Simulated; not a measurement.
A nudged elastic band was laid between two geometries of CH6OSi (9 atoms, charge 0, multiplicity 1).

Level of theory: RKS PBE-D4/def2-SVP.

| Quantity | Value |
| --- | --- |
| movable images | 5 |
| climbing image | yes |
| spring | 5.0 eV/Å² |
| optimiser | quadratic models (default) |
| start path | through a guess of the saddle point |
| force threshold | 0.05 eV/Å |
| iteration limit | 60 |
| end points | relaxed |

Image 0:

```xyz
9
Properties=species:S:1:pos:R:3
Si 0.385 -0.023 -0.041
C 0.784 0.021 1.800
H -0.122 -0.124 2.424
H 1.499 -0.790 2.055
H 1.246 0.989 2.083
H 1.638 0.153 -0.848
O -0.619 1.244 -0.523
H -1.525 1.211 -0.172
H -0.237 -1.361 -0.370
```

Image 6:

```xyz
9
Properties=species:S:1:pos:R:3
Si 0.037 0.038 -1.265
C 1.230 -0.054 1.805
H 0.354 -0.690 2.032
H 2.013 -0.213 2.570
H 0.930 1.010 1.782
H 1.649 -0.332 0.813
O -0.760 1.398 -0.648
H -1.523 1.226 -0.065
H -0.879 -1.063 -0.616
```

Task: What changes between the two ends?

Result: Bonds broken: Si1–C2, Si1–H6. Bonds formed: C2–H6. CH6OSi becomes CH4 + H2OSi.

Task: What energy profile does the band end with?

Result: The forces met the threshold. The highest image is number 3 of 0 to 6, 283.8 kJ/mol above the first end and 120.9 kJ/mol above the last; the last end lies 162.9 kJ/mol above the first. The profile has 2 maxima (images 1, 3) with wells between them (image 2): this band takes more than one step, which may be the mechanism or a detour left from its start path. Neighbouring images differ by up to 2.9 eV, so the band resolves the path poorly. A vibrational analysis at the climbing image gives one clearly imaginary mode, 1118i cm⁻¹: a first-order saddle point. The orbitals stay closed-shell, which can raise the energy where a bond breaks towards radicals; this wasn't checked here.

```tsv
image	path coordinate (Å)	energy (kJ/mol)	Si1–C2 (Å)	Si1–H6 (Å)	C2–H6 (Å)
0	0.00	0.0	1.88	1.50	2.79
1	1.86	6.1	1.90	1.50	2.80
2	3.72	1.8	1.89	1.50	2.80
3	5.58	283.8	2.29	1.52	1.61
4	6.48	167.9	2.94	2.14	1.13
5	7.38	162.7	3.28	2.61	1.11
6	8.28	162.9	3.29	2.66	1.11
```

Task: What is the geometry of the highest image?

Result: 
```xyz
9
Properties=species:S:1:pos:R:3
Si 0.192 -0.193 -0.532
C 0.882 -0.082 1.650
H 0.709 -1.059 2.139
H 1.888 0.310 1.891
H 0.124 0.667 1.954
H 1.519 -0.356 0.194
O -0.324 1.400 -0.753
H -1.032 1.699 -0.153
H -0.909 -1.066 0.017
```

The band took 35 iterations and roughly 5 core-minutes.

Run time: 5.1 min on 1 thread of Arm Neoverse V1, with other jobs on the host, peak memory 0.13 GiB.
